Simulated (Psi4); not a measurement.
# B3LYP/6-311+G(d,p) (sweep point 3) run of [CHO3]− (SMILES O=C([O-])O)

What is the vertical ionisation energy of [CHO3]− at B3LYP/6-311+G** (sweep point 3)? 

The results are computed with Psi4 1.11.

4 further runs of the same task are left out: 4 set aside as unsound or not needed.

### Step 1. The molecule

The species is [CHO3]− (5 atoms), meant as a singlet with charge -1. SMILES: `O=C([O-])O`. The shape is that of a PBE0-D4/def2-TZVPD optimisation. This is one conformer, not always the lowest.

Bond lengths: O1–C2 1.247 Å, C2–O3 1.231 Å, C2–O4 1.429 Å, O4–H5 0.962 Å. Angles: O1–C2–O3 132.2°, O1–C2–O4 113.6°, O3–C2–O4 114.3°, C2–O4–H5 101.8°.

### Step 2. The energy at B3LYP/6-311+G(d,p) (sweep point 3)

Contents of input.inp:

```
memory 1600 mb

molecule {
  -1 1
  O      0.160900    -1.120800    -0.668400
  C      0.199300    -0.303100     0.271800
  O      0.625100    -0.387700     1.423300
  O     -0.358100     0.971500    -0.056000
  H     -0.627200     0.840200    -0.970600
  symmetry c1
}

set globals {
  basis 6-311+G**
  reference rks
  puream true
  scf_type pk
  dft_radial_points 35
  dft_spherical_points 110
}

energy('b3lyp')
```

Launch:

```
psi4 -n 1 input.inp input.out
```

input.out:

```text
[...]
  Running in c1 symmetry.
[...]
  Nuclear repulsion =  113.495534010708070
[...]
  Multiplicity = 1
[...]
  Nalpha       = 16
  Nbeta        = 16
[...]
    Number of basis functions: 94
[...]
   @RKS iter   1:  -264.15146187347273   -2.90022e-01   1.12153e-02 DIIS/ADIIS
[...]
   @RKS iter  10:  -264.55078150892371   -2.15131e-08   3.48006e-07 DIIS
[...]
    Orbital Energies [Eh]
    ---------------------
    Doubly Occupied:
       1A    -18.945118     2A    -18.875327     3A    -18.871562
       4A    -10.100950     5A     -0.890320     6A     -0.790521
       7A     -0.764069     8A     -0.375749     9A     -0.270027
      10A     -0.245329    11A     -0.239589    12A     -0.199620
      13A     -0.115631    14A     -0.082422    15A     -0.068098
      16A     -0.046452
[...]
  @RKS Final Energy:  -264.55078150892371
   => Energetics <=
    Nuclear Repulsion Energy =            113.4955340107080701
    One-Electron Energy =                -595.8319658222723092
    Two-Electron Energy =                 243.5448903458970449
    DFT Exchange-Correlation Energy =     -25.7592400432564865
    Empirical Dispersion Energy =           0.0000000000000000
    VV10 Nonlocal Energy =                  0.0000000000000000
    Total Energy =                       -264.5507815089237056
[...]
 Multipole Moments:
 ------------------------------------------------------------------------------------
     Multipole            Electronic (a.u.)      Nuclear  (a.u.)        Total (a.u.)
 ------------------------------------------------------------------------------------
 L = 1.  Multiply by 2.5417464519 to convert [e a0] to [Debye]
 Dipole X            :          0.2533030           -0.7201993           -0.4668963
 Dipole Y            :         -0.3209911            0.9626795            0.6416884
 Dipole Z            :          0.4105314           -1.1166492           -0.7061177
 Magnitude           :                                                    1.0622422
[...]
```

Run time: 3.3 s. Hardware: 1 thread of AMD EPYC 9R45 (Zen 5), shared host; peak memory 0.39 GiB.

### Step 3. Doublet neutral CHO3, same level

Contents of input.inp:

```
memory 1600 mb

molecule mol {
  0 2
  O      0.160900    -1.120800    -0.668400
  C      0.199300    -0.303100     0.271800
  O      0.625100    -0.387700     1.423300
  O     -0.358100     0.971500    -0.056000
  H     -0.627200     0.840200    -0.970600
  units angstrom
  symmetry c1
}

set {
  basis                6-311+G**
  reference            uks
  puream               true
  scf_type             pk
  dft_radial_points    35
  dft_spherical_points 110
  maxiter              150
}

result, w = energy("b3lyp", return_wfn=True)
```

Launch:

```
psi4 -i input.inp -o input.out -n 1
```

input.out:

```text
[...]
  Running in c1 symmetry.
[...]
  Nuclear repulsion =  113.495534010708070
[...]
  Multiplicity = 2
[...]
  Nalpha       = 16
  Nbeta        = 15
[...]
    Number of basis functions: 94
[...]
   @UKS iter   1:  -264.21170224138956   -3.50262e-01   7.97734e-03 ADIIS/DIIS
[...]
   @UKS iter  12:  -264.40155564391057   -2.83129e-07   7.03470e-07 DIIS
[...]
   @S^2 Observed:                7.591975818E-01
[...]
    Orbital Energies [Eh]
    ---------------------
    Alpha Occupied:
       1A    -19.234870     2A    -19.228164     3A    -19.202736
       4A    -10.401770     5A     -1.199887     6A     -1.107821
       7A     -1.071150     8A     -0.646374     9A     -0.585473
      10A     -0.551131    11A     -0.532902    12A     -0.491420
      13A     -0.409329    14A     -0.397277    15A     -0.390743
      16A     -0.377340
    Alpha Virtual:
      17A     -0.017027    18A     -0.015966    19A      0.034490
      20A      0.051349    21A      0.052726    22A      0.106594
      23A      0.128192    24A      0.160368    25A      0.175491
[...]
  @UKS Final Energy:  -264.40155564391057
   => Energetics <=
    Nuclear Repulsion Energy =            113.4955340107080701
    One-Electron Energy =                -586.5075113782161225
    Two-Electron Energy =                 234.0767457471054911
    DFT Exchange-Correlation Energy =     -25.4663240235080011
    Empirical Dispersion Energy =           0.0000000000000000
    VV10 Nonlocal Energy =                  0.0000000000000000
    Total Energy =                       -264.4015556439105694
[...]
 Multipole Moments:
 ------------------------------------------------------------------------------------
     Multipole            Electronic (a.u.)      Nuclear  (a.u.)        Total (a.u.)
 ------------------------------------------------------------------------------------
 L = 1.  Multiply by 2.5417464519 to convert [e a0] to [Debye]
 Dipole X            :          0.4279309           -0.7201993           -0.2922684
 Dipole Y            :         -0.7719185            0.9626795            0.1907610
 Dipole Z            :          0.4609570           -1.1166492           -0.6556921
 Magnitude           :                                                    0.7427939
[...]
```

Wall time 3.9 s (1 thread of AMD EPYC 9R45 (Zen 5), shared host); peak memory 0.39 GiB.

### Step 4. Results

At B3LYP/6-311+G** (sweep point 3):

| quantity | value |
| --- | --- |
| singlet [CHO3]−: total energy | -264.55078 Eh |
| singlet [CHO3]−: HOMO energy | -1.26 eV |
| singlet [CHO3]−: LUMO energy | 4.34 eV |
| singlet [CHO3]−: HOMO–LUMO gap (to an unbound level, set by the basis) | 5.60 eV |
| doublet neutral CHO3: total energy | -264.40156 Eh |
| doublet neutral CHO3: dipole moment | 1.89 D |
| doublet neutral CHO3: HOMO energy (highest over α and β) | -9.39 eV |
| doublet neutral CHO3: LUMO energy (lowest over α and β) | -6.94 eV |
| doublet neutral CHO3: ⟨S²⟩ | 0.759 |
| vertical detachment energy (to the doublet neutral) | 4.061 eV |

In words: The vertical ionisation energy comes to 4.06 eV (94 kcal/mol). The negative HOMO energy of the first species, 1.26 eV, lies 2.80 eV below that difference.
